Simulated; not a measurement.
## Which isomer of C2H6B+ gives these data?

These gas-phase data were calculated for one isomer of C2H6B+ at PBE-D3(BJ)/def2-SVP (harmonic, unscaled wavenumbers; equilibrium rotational constants with average atomic masses):

| Property | Result |
| --- | --- |
| rotational constants | 76.46, 6.563, 6.563 GHz |
| all wavenumbers above 1500 cm⁻¹ | 3028, 3028, 3027, 3027, 2940, 2929, 1521 |

Candidates:

(1) `C[B+]C`, a singlet
(2) `[BH+]CC`, a singlet

Q: Assign the data to one candidate and say why.

A: Candidate (1). No mode falls between 2350 and 2900 cm⁻¹, where the B–H stretch of (2) would stand.

The same quantities for all candidates:

```tsv
	rotational constants (GHz)	wavenumbers above 1500 cm⁻¹	E above the lowest, PBE-D3(BJ)/def2-SVP (kcal/mol)
(1)	76.46, 6.563, 6.563	3028, 3028, 3027, 3027, 2940, 2929, 1521	0.0
(2)	40.99, 8.716, 7.916	3128, 3128, 3016, 2875, 2837, 2754	36.3
```

Harmonic stretches to hydrogen usually lie a few per cent above observed fundamentals. Each candidate is one conformer. Programs: an electronic-structure code.

Run times: 4 timed runs behind this (inputs of 9 atoms) needed 7.8 to 41 s of wall time each, on one thread of Arm Neoverse V2. Launch command: `dft run input.yaml --threads 1 --pin off --max-ram 2610MiB --events-out events.jsonl --progress --plain --runs-dir runs`. The hosts were shared, so the times are rough. The program was a development build.
